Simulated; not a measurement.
HSiMg, doublet: breathe scan

Starting geometry (PBE0/def2-TZVP stationary point for this spin, not checked as a minimum):

```xyz
3

Si    0.0000   -0.0633    1.1593
Mg    0.0000    0.0128   -1.3753
H     0.0000    1.4559    0.8620
```

From there all distances are scaled together; atoms are numbered as listed. Energies are in kcal/mol, counted from the starting geometry at the same level.

Basis 6-31G. Only valence electrons are correlated (noble-gas cores frozen). R marks a restricted (for open shells ROHF) determinant, U an unrestricted one. Active spaces: valence = (7e, 9o) chosen from the atoms' valence shells. The metal's outer-core shells are frozen, which leaves out core–valence correlation.

Unrestricted rows (U) aren't spin-pure: their determinants' ⟨S²⟩ exceeds S(S+1) by up to 0.99, so they mix in states of higher spin, at the starting point too. Coupled cluster chose its determinant by a search with trial CCSD, here up to 0.26 eV above the lowest Hartree–Fock solution of its kind. For open shells CISD and CISDTQ are restricted-active-space CI with the open shells as a complete middle space. Runs in a small pair space aren't shown, since their orbitals change along the scan. A value is left out where its run failed or describes another state than the reference as far as symmetry and spin tell, or, spin-broken singlets apart, can't be checked. So is a cluster or MP2 value whose T1 reaches 0.2, or 0.1 on a determinant over 1 eV above the lowest, or whose CCSD ends far below full CI on such a determinant. The reference follows the lowest state, whose symmetry changes from A'' to A' between 1.977 and 2.413.

Full CI is exact within this basis and frozen core; it isn't the basis-set limit. The frozen core follows each run's orbitals, which can shift R against U totals by a few meV.

| scale of all distances | full CI | unpaired electrons (full CI) | error UMP2 | error RCCSD | error UCCSD(T) | error RCCSDT | error CISDTQ | error NEVPT2 (valence space) |
| --- | --- | --- | --- | --- | --- | --- | --- | --- |
| 0.872 | 26.6 | 1.29 | -0.8 | 0.2 | 0.0 | 0.0 | 0.0 | 0.2 |
| 1.000 | 0.0 | 1.27 | 0.0 | 0.0 | 0.0 | 0.0 | 0.0 | 0.0 |
| 1.107 | 0.2 | 1.25 | 1.1 | -0.3 | -0.1 | 0.0 | 0.0 | -0.2 |
| 1.306 | 16.4 | 1.23 | 4.5 | -0.8 | -0.4 | 0.0 | 0.0 | -0.3 |
| 1.474 | 31.2 | 1.30 | 7.8 | -1.0 | -0.5 | 0.0 | 0.1 | -0.3 |
| 1.778 | 50.5 | 1.76 | 1.8 | -0.8* | -0.7 | 0.0* | 0.3 | -0.5 |
| 1.977 | 57.4 | 2.25 | -2.2 | -0.7* | -0.7 | -0.1* | – | -0.7 |
| 2.413 | 62.9 | 2.94 | -5.6 | – | -0.8 | – | 0.7 | -0.8 |

An asterisk marks runs whose energy the program itself flagged as in doubt.

Unpaired electrons are Σ n²(2−n)² over natural occupations. Errors are those of relative energies. In total energy the starting point itself misses full CI by: UMP2 21.0, RCCSD 2.4, UCCSD(T) 1.2, RCCSDT 0.1, CISDTQ 0.2, NEVPT2 (valence space) 3.8 kcal/mol.

Spread of the error over the points with a reference, to 2.413 (largest less smallest): RCCSDT 0.1 (7 of 8 points), CISDTQ 0.7 (7 of 8 points), UCCSD(T) 0.9, NEVPT2 (valence space) 1.1, RCCSD 1.2 (7 of 8 points), UMP2 13.4 kcal/mol.

Timing: 192 timed runs behind this (inputs of 3 atoms) took 0.39 to 80 s of wall time each (median 4.1 s), on one thread of Arm Neoverse V1. Of these: PBE0/6-31G (8 runs), 2 to 13 s each; CCSD(T)/6-31G (16 runs), 1.6 to 10 s each; PBE/6-31G (8 runs), 2 to 13 s each. Launch command: `dft run in.yaml --threads 1 --pin off --events-out ev --progress --plain --max-ram 2393MiB`. Each time covers all that its run computed. The hosts were shared, so the times are rough. The program was a development build.
